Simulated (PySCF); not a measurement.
**One shape, several levels: CH4O (methanol)**

Wanted: a comparison of 6 runs (B2PLYP/STO-3G, r2SCAN/STO-3G, wB97X-V/STO-3G, MP2/STO-3G, NEVPT2(2,2)/STO-3G, QCISD(T)/STO-3G) of CH4O (methanol). The job is set up through a Python script.

The results are computed with PySCF 2.14.0.

2 further runs of the same task are left out: 2 set aside as unsound or not needed.

**1. The system as given**

CH4O: 6 atoms, total charge 0, spin state singlet. SMILES: `CO`. The C1–H5 distance was set to 3.072 Å, away from the relaxed value. At this shape a bond of the SMILES string is far longer than usual.

Bond lengths: C1–O2 1.409 Å, C1–H3 1.090 Å, C1–H4 1.097 Å, O2–H6 0.959 Å. Angles: C1–O2–H6 108.5°, O2–C1–H3 107.0°, O2–C1–H4 112.4°, H3–C1–H4 108.1°.

**2. A single-point energy at B2PLYP/STO-3G (run 1)**

Contents of run.py:

```python
from pyscf import gto, dft, mp

mol = gto.M(
    atom='''
C        0.243335      -1.578618       1.106138
O        0.166735      -1.054718       2.411938
H       -0.532965      -2.339618       1.020938
H        1.210535      -2.054818       0.902638
H       -0.272700       0.554400      -1.043400
H        0.843835      -0.382718       2.510938
''',
    max_memory=1860,
    charge=0,
    basis='sto-3g',
    spin=0,
    verbose=3,
)

mf = dft.RKS(mol)
mf.xc = '0.53*HF + 0.47*B88, 0.73*LYP'
mf.grids.level = 5
mf.conv_tol = 1e-10
mf.kernel()
if not mf.converged:
    mf = mf.newton().run(mf.mo_coeff, mf.mo_occ)

pt = mp.MP2(mf, frozen=2).run()
e_final = mf.e_tot + 0.27 * pt.e_corr
print('PT2 part  %.8f' % (0.27 * pt.e_corr))
print(f'total energy: {e_final:.8f} hartree')
```

Launch:

```bash
$ OMP_NUM_THREADS=1 python run.py
```

The log of the run:

```text
converged SCF energy = -113.63835026771
E(RMP2) = -114.024544899125  E_corr = -0.386194631414597
E(SCS-RMP2) = -114.079149949011  E_corr = -0.440799681300479
PT2 part  -0.10427255
total energy: -113.74262282 hartree
```

Wall time 2.6 s (1 thread of Arm Neoverse V1, shared host); peak memory 0.18 GiB.

**3. The energy at r2SCAN/STO-3G (run 2)**

Contents of job.py:

```python
from pyscf import gto, dft

molecule = gto.M(
    atom='''
C    0.243335  -1.578618   1.106138
O    0.166735  -1.054718   2.411938
H   -0.532965  -2.339618   1.020938
H    1.210535  -2.054818   0.902638
H   -0.272700   0.554400  -1.043400
H    0.843835  -0.382718   2.510938
''',
    charge=0,
    basis='sto-3g',
    max_memory=1860,
    verbose=3,
)

calc0 = dft.RKS(molecule)
calc0.xc = 'r2scan'
calc0.conv_tol = 1e-10
calc0.grids.level = 5
calc0.kernel()
if not calc0.converged:
    calc0 = calc0.newton().run(calc0.mo_coeff, calc0.mo_occ)

e_final = calc0.e_tot
print('E(%s) = %.9f' % ('R2SCAN', e_final))
```

Launch:

```bash
$ OMP_NUM_THREADS=1 python job.py
```

The log of the run:

```text
SCF not converged.
SCF energy = -113.86247739841
converged SCF energy = -113.862477404263
E(R2SCAN) = -113.862477404
```

Run time: 7.8 s. Hardware: 1 thread of Arm Neoverse V1, shared host; peak memory 0.26 GiB.

Runs 3 to 4 aren't shown in full; the table further down has their settings and results.

**4. A single-point energy at NEVPT2(2,2)/STO-3G (run 5)**

Contents of job.py:

```python
import numpy
from pyscf import gto, scf, mp, mcscf, mrpt

mol = gto.M(
    atom='''
C        0.243335      -1.578618       1.106138
O        0.166735      -1.054718       2.411938
H       -0.532965      -2.339618       1.020938
H        1.210535      -2.054818       0.902638
H       -0.272700       0.554400      -1.043400
H        0.843835      -0.382718       2.510938
''',
    verbose=3,
    basis='sto-3g',
    max_memory=1860,
    charge=0,
)

calc0 = scf.RHF(mol)
calc0.conv_tol = 1e-10
calc0.kernel()
if not calc0.converged:
    calc0 = calc0.newton().run(calc0.mo_coeff, calc0.mo_occ)

pt = mp.MP2(scf.addons.convert_to_uhf(calc0)).run()
noons, natorbs = mcscf.addons.make_natural_orbitals(pt)
print('natural occupations', numpy.round(noons[:40], 4))
cas = mcscf.CASSCF(calc0, 2, 2)
cas.fix_spin_(ss=0.0)
cas.natorb = True
cas.kernel(natorbs)
e_pt2 = mrpt.NEVPT(cas).kernel()
energy = cas.e_tot + e_pt2
print('E = %.10f Eh' % energy)
```

Launch:

```bash
$ OMP_NUM_THREADS=1 python job.py
```

The log of the run:

```text
converged SCF energy = -113.150873972313
E(UMP2) = -113.401585081438  E_corr = -0.250711109125074
E(SCS-UMP2) = -113.435614941379  E_corr = -0.284740969066377
natural occupations [2.     2.     1.9979 1.9901 1.9863 1.9838 1.9809 1.9745 1.3141 0.7032
 0.0243 0.017  0.0152 0.0126]
CASSCF energy = -113.374341248427
CASCI E = -113.374341248427  E(CI) = -1.01073900594545  S^2 = 0.0000000
Sr    (-1)',   E = 0.00000000000061
Si    (+1)',   E = -0.00000000000287
Sijrs (0)  ,   E = -0.06229604066544
Sijr  (+1) ,   E = -0.01148434723802
Srsi  (-1) ,   E = -0.00215852694933
Srs   (-2) ,   E = -0.00000152194731
Sij   (+2) ,   E = -0.00002098468514
Sir   (0)' ,   E = -0.00169720677893
Nevpt2 Energy = -0.077658628266435
E = -113.4519998767 Eh
```

It took 0.82 s on 1 thread of Arm Neoverse V1, shared host; peak memory 0.12 GiB.

**5. The energy at QCISD(T)/STO-3G (run 6)**

Contents of run.py:

```python
from pyscf import gto, cc

mol = gto.M(
    atom=[
    ('C', (0.243335, -1.578618, 1.106138)),
    ('O', (0.166735, -1.054718, 2.411938)),
    ('H', (-0.532965, -2.339618, 1.020938)),
    ('H', (1.210535, -2.054818, 0.902638)),
    ('H', (-0.272700, 0.554400, -1.043400)),
    ('H', (0.843835, -0.382718, 2.510938)),
],
    verbose=3,
    spin=0,
    basis='sto-3g',
    max_memory=1860,
)

mf = mol.RHF()
mf.conv_tol = 1e-10
mf.kernel()
if not mf.converged:
    mf = mf.newton().run(mf.mo_coeff, mf.mo_occ)

mycc = cc.QCISD(mf, frozen=2)
mycc.kernel()
e_t = mycc.qcisd_t()
energy = mycc.e_tot + e_t
print(f'total energy: {energy:.8f} hartree')
```

Launch:

```bash
$ OMP_NUM_THREADS=1 python run.py
```

The log of the run:

```text
converged SCF energy = -113.150873972313
E(QCISD) = -113.4691444253432  E_corr = -0.3182704530304756
QCISD(T) correction = -0.0164213933447623
total energy: -113.48556582 hartree
```

Run time: 0.82 s. Hardware: 1 thread of Arm Neoverse V1, shared host; peak memory 0.12 GiB.

**6. The series**

| run | level | frozen core orbitals | nlc grid | energy (Eh) | dipole moment (D) of the reference | HOMO energy (eV) | LUMO energy (eV) | wall time |
| --- | --- | --- | --- | --- | --- | --- | --- | --- |
| 1 | B2PLYP/STO-3G | 2 | – | -113.742623 | 2.08 | -3.17 | 0.19 | 2.6 s |
| 2 | r2SCAN/STO-3G | – | – | -113.862477 | 2.39 | -1.99 | -1.27 | 7.8 s |
| 3 | wB97X-V/STO-3G | – | 1 | -113.835359 | 2.25 | -4.31 | 1.12 | 22 s |
| 4 | MP2/STO-3G | 2 | – | -113.401097 | 1.98 | -4.00 | 1.82 | 0.72 s |
| 5 | NEVPT2(2,2)/STO-3G | – | – | -113.452000 | 1.98 | -4.00 | 1.82 | 0.82 s |
| 6 | QCISD(T)/STO-3G | 2 | – | -113.485566 | 1.98 | -4.00 | 1.82 | 0.82 s |

**7. Outcome**

| quantity | value |
| --- | --- |
| run 6: total energy | -113.48557 Eh |
| run 6: dipole moment (Hartree–Fock density) | 1.98 D |
| run 6: HOMO energy (Hartree–Fock orbitals) | -4.00 eV |
| run 6: LUMO energy (Hartree–Fock orbitals) | 1.82 eV |
| run 6: HOMO–LUMO gap (Hartree–Fock orbitals) | 5.82 eV |
| run 6: correlation energy (2 core orbitals frozen) | -334.7 mEh |
| run 6: (T) correction | -16.42 mEh |
| run 6: T1 diagnostic | 0.026 |

What this shows: Over runs 1, 2, 3 the dipole moment (its size) runs from 2.08 D (B2PLYP/STO-3G) to 2.39 D (r2SCAN/STO-3G). A double hybrid's value is that of its SCF part. Over runs 1, 2, 3 the HOMO–LUMO gap runs from 0.72 eV (r2SCAN/STO-3G) to 5.43 eV (wB97X-V/STO-3G). Totals of different functionals can't be ranked against each other. In runs 1, 2, 3, 4, 5, 6 the basis is minimal, so the values are rough. In runs 1, 2, 3, 4, 6 a closed-shell determinant meets a far-stretched bond, which it describes badly. All runs together took 35 s, the longest 22 s.
